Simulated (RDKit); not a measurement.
# One shape, several levels: C4H5O− (SMILES C=CC(=C)[O-])

Aim: a comparison of 3 runs (MMFF94, UFF, extended Hückel) of C4H5O−. 

The calculation is run with RDKit 2026.09.1.

1 further run of the same task is left out (set aside as unsound or not needed).

## (1) The molecule

C4H5O− has 10 atoms, charge -1, and is taken as a singlet. SMILES: `C=CC(=C)[O-]`. The coordinates come from a GFN2-xTB relaxation. This is one conformer, not always the lowest.

Bond lengths: C1–C2 1.327 Å, C2–C3 1.496 Å, C3–C4 1.369 Å, C3–O5 1.269 Å, C1–H6 1.085 Å, C1–H7 1.078 Å, C2–H8 1.088 Å, C4–H9 1.082 Å, C4–H10 1.080 Å. Some angles: C1–C2–C3 123.6°, C2–C3–C4 114.2°, C2–C3–O5 119.1°, C4–C3–O5 126.7°, C1–C2–H8 120.0°, C3–C2–H8 116.3°, C2–C1–H6 123.7°, C2–C1–H7 119.3°, C3–C4–H9 122.2°, C3–C4–H10 121.5°.

## (2) The energy at MMFF94 (run 1)

The input, mol.sdf:

```

     RDKit          3D

 10  9  0  0  0  0  0  0  0  0999 V2000
   -0.8056   -1.1620    1.1652 C   0  0  0  0  0  0  0  0  0  0  0  0
   -0.4039   -0.5674    0.0485 C   0  0  0  0  0  0  0  0  0  0  0  0
    0.4679    0.6485    0.0248 C   0  0  0  0  0  0  0  0  0  0  0  0
    0.7591    1.1050   -1.2331 C   0  0  0  0  0  0  0  0  0  0  0  0
    0.8599    1.1496    1.1231 O   0  0  0  0  0  0  0  0  0  0  0  0
   -1.4364   -2.0441    1.1843 H   0  0  0  0  0  0  0  0  0  0  0  0
   -0.4953   -0.7626    2.1177 H   0  0  0  0  0  0  0  0  0  0  0  0
   -0.7086   -0.9618   -0.9182 H   0  0  0  0  0  0  0  0  0  0  0  0
    0.3842    0.6183   -2.1237 H   0  0  0  0  0  0  0  0  0  0  0  0
    1.3786    1.9765   -1.3886 H   0  0  0  0  0  0  0  0  0  0  0  0
  2  1  2  0
  3  2  1  0
  4  3  2  0
  5  3  1  0
  6  1  1  0
  7  1  1  0
  8  2  1  0
  9  4  1  0
 10  4  1  0
M  CHG  1   5  -1
M  END
$$$$
```

The input, job.py:

```python
import json
import numpy as np
from rdkit import Chem
from rdkit.Chem import AllChem

mol = Chem.MolFromMolFile("mol.sdf", removeHs=False)
symbols = [a.GetSymbol() for a in mol.GetAtoms()]
start = mol.GetConformer().GetPositions().copy()

props = AllChem.MMFFGetMoleculeProperties(mol, mmffVariant="MMFF94")
ff = AllChem.MMFFGetMoleculeForceField(mol, props)
e = ff.CalcEnergy()
g = np.array(ff.CalcGrad()).reshape(-1, 3)
print(f"MMFF94 energy {e:.5f} kcal/mol, gradient norm {np.linalg.norm(g):.4f} kcal/mol/angstrom")
print("atom  type  charge   gradient")
for i, a in enumerate(symbols):
    print(f"{a:<2}{i + 1:<3} {props.GetMMFFAtomType(i):4d} {props.GetMMFFPartialCharge(i):8.4f}  " + " ".join(f"{c:9.4f}" for c in g[i]))
names = ["Bond", "Angle", "StretchBend", "Oop", "Torsion", "VdW", "Ele"]
terms = []
for name in names:
    for other in names:
        getattr(props, f"SetMMFF{other}Term")(other == name)
    terms.append(AllChem.MMFFGetMoleculeForceField(mol, props).CalcEnergy())
    print(f"{name:<12} {terms[-1]:11.5f} kcal/mol")
json.dump(dict(symbols=symbols, start=start.tolist(), energy=e, gradient=g.tolist(), charges_other=[props.GetMMFFPartialCharge(i) for i in range(len(symbols))], atom_types=[str(props.GetMMFFAtomType(i)) for i in range(len(symbols))], energy_term_names=names, energy_terms=terms), open("results.json", "w"))
```

Launch:

```console
$ python job.py
```

The log of the run:

```text
MMFF94 energy -23.85757 kcal/mol, gradient norm 71.2649 kcal/mol/angstrom
atom  type  charge   gradient
C 1      2  -0.3000    11.4974   16.9435  -12.6452
C 2      2  -0.1500   -18.6752  -25.8013   -4.9372
C 3      2  -0.1500   -11.5333  -17.5453   40.1690
C 4      2  -0.3000     8.6826   12.8291  -21.0036
O 5     35  -0.8500    13.7291   18.7011    8.0778
H 6      5   0.1500    -2.0101   -3.0961    4.4567
H 7      5   0.1500    -0.6998   -0.9631   -6.5063
H 8      5   0.1500     0.8767    1.2564   -3.1056
H 9      5   0.1500     0.2171    0.2654    0.1053
H 10     5   0.1500    -2.0845   -2.5895   -4.6111
Bond             2.62975 kcal/mol
Angle            4.20573 kcal/mol
StretchBend     -0.57308 kcal/mol
Oop              0.00001 kcal/mol
Torsion         -0.55246 kcal/mol
VdW              9.95566 kcal/mol
Ele            -39.52319 kcal/mol
```

It took 0.28 s on 1 thread of Intel Xeon Platinum 8175M at 2.50GHz (Skylake/Cascade Lake), shared host.

## (3) The energy at UFF (run 2)

The input, mol.xyz:

```xyz
10

C     -0.805570    -1.162000     1.165250
C     -0.403920    -0.567350     0.048510
C      0.467910     0.648460     0.024750
C      0.759060     1.105010    -1.233100
O      0.859860     1.149610     1.123140
H     -1.436350    -2.044140     1.184340
H     -0.495270    -0.762610     2.117670
H     -0.708560    -0.961780    -0.918180
H      0.384230     0.618300    -2.123730
H      1.378630     1.976500    -1.388650
```

The input, job.py:

```python
# UFF energy with RDKit
import json
import numpy as np
from rdkit import Chem
from rdkit.Chem import AllChem
from rdkit.Chem import rdDetermineBonds

molecule = Chem.MolFromXYZFile("mol.xyz")
rdDetermineBonds.DetermineBonds(molecule, charge=-1)
print("perceived SMILES:", Chem.MolToSmiles(Chem.RemoveHs(molecule)))
symbols = [a.GetSymbol() for a in molecule.GetAtoms()]
start = molecule.GetConformer().GetPositions().copy()

ff = AllChem.UFFGetMoleculeForceField(molecule)
e = ff.CalcEnergy()
g = np.array(ff.CalcGrad()).reshape(-1, 3)
print(f"UFF energy {e:.5f} kcal/mol, gradient norm {np.linalg.norm(g):.4f} kcal/mol/angstrom")
json.dump(dict(symbols=symbols, start=start.tolist(), energy=e, gradient=g.tolist()), open("results.json", "w"))
```

Launch:

```console
$ python job.py
```

The log of the run:

```text
perceived SMILES: C=CC(=C)[O-]
UFF energy 17.14507 kcal/mol, gradient norm 258.0472 kcal/mol/angstrom
```

Run time: 0.28 s. Hardware: 1 thread of Intel Xeon Platinum 8175M at 2.50GHz (Skylake/Cascade Lake), shared host.

## (4) Energy and one-electron properties at extended Hückel (run 3)

mol.xyz is that of step 3.

The input, job.py:

```python
import json
import numpy as np
from rdkit import Chem
from rdkit.Chem import AllChem
from rdkit.Chem import rdDetermineBonds
from rdkit.Chem import rdEHTTools

molecule = Chem.MolFromXYZFile("mol.xyz")
symbols = [a.GetSymbol() for a in molecule.GetAtoms()]
start = molecule.GetConformer().GetPositions().copy()

molecule.GetAtomWithIdx(0).SetFormalCharge(-1)  # sets the electron count
ok, res = rdEHTTools.RunMol(molecule, keepOverlapAndHamiltonianMatrices=True)
if not ok:
    raise RuntimeError("the extended Hueckel run failed")
eps = np.array(res.GetOrbitalEnergies())
nel = res.numElectrons
homo = (nel + 1) // 2 - 1
print(f"{res.numOrbitals} orbitals, {nel} valence electrons, sum of one-electron energies {res.totalEnergy:.4f} eV")
for i in range(max(0, homo - 5), min(len(eps), homo + 6)):
    print(f"{i + 1:4d} {eps[i]:10.4f} eV", "(HOMO)" if i == homo else "(LUMO)" if i == homo + 1 else "")
q = np.array(res.GetAtomicCharges())
print("Mulliken charges:", " ".join(f"{a}{i + 1}={c:+.3f}" for i, (a, c) in enumerate(zip(symbols, q))))
op = res.GetReducedOverlapPopulationMatrix()
pairs = [(k, i, op[i * (i + 1) // 2 + k]) for i in range(len(symbols)) for k in range(i) if abs(op[i * (i + 1) // 2 + k]) > 0.1]
print("reduced overlap populations above 0.1")
for k, i, p in pairs:
    print(f"  {symbols[k]}{k + 1}-{symbols[i]}{i + 1} {p:7.3f}")
json.dump(dict(symbols=symbols, start=start.tolist(), energy=res.totalEnergy * 23.060548, homo=eps[homo], lumo=eps[homo + 1] if homo + 1 < len(eps) else None, orbital_energies=eps.round(4).tolist(), charges_mulliken=q.tolist(), bond_orders=[[k + 1, i + 1, round(p, 4)] for k, i, p in pairs], nel=nel), open("results.json", "w"))
```

Launch:

```console
$ python job.py
```

The log of the run:

```text
25 orbitals, 28 valence electrons, sum of one-electron energies -513.9564 eV
   9   -15.2574 eV
  10   -14.7642 eV
  11   -14.4873 eV
  12   -13.4727 eV
  13   -12.9892 eV
  14   -12.2401 eV (HOMO)
  15    -8.8607 eV (LUMO)
  16    -5.9810 eV
  17     3.0535 eV
  18     6.8331 eV
  19     8.4148 eV
Mulliken charges: C1=-0.121 C2=-0.022 C3=+0.594 C4=-0.361 O5=-1.291 H6=+0.039 H7=+0.041 H8=+0.033 H9=+0.046 H10=+0.041
reduced overlap populations above 0.1
  C1-C2   1.281
  C2-C3   0.859
  C2-C4  -0.102
  C3-C4   1.207
  C3-O5   0.734
  C1-H6   0.790
  C1-H7   0.796
  C2-H8   0.802
  C4-H9   0.801
  C4-H10   0.790
```

Run time: 0.43 s. Hardware: 1 thread of Intel Xeon Platinum 8175M at 2.50GHz (Skylake/Cascade Lake), shared host.

Atomic charges (e):

```
atom  Mulliken
  C1    -0.121
  C2    -0.022
  C3    +0.594
  C4    -0.361
  O5    -1.291
  H6    +0.039
  H7    +0.041
  H8    +0.033
  H9    +0.046
 H10    +0.041
```

## (5) All runs side by side

| run | level | task | energy (Eh) | largest force (eV/Å) | wall time |
| --- | --- | --- | --- | --- | --- |
| 1 | MMFF94 | energy | -0.038019 | 1.966 | 0.28 s |
| 2 | UFF | energy | 0.027322 | 9.050 | 0.28 s |
| 3 | extended Hückel | properties | -18.887547 | – | 0.43 s |

## (6) Summary of results

| quantity | value |
| --- | --- |
| run 3: sum of orbital energies | -18.88755 Eh |
| run 3: HOMO energy | -12.24 eV |
| run 3: LUMO energy | -8.86 eV |
| run 3: HOMO–LUMO gap | 3.38 eV |

In words: Force-field and semi-empirical energies have zeros of their own, so their totals don't compare. All runs together took 0.99 s, the longest 0.43 s.
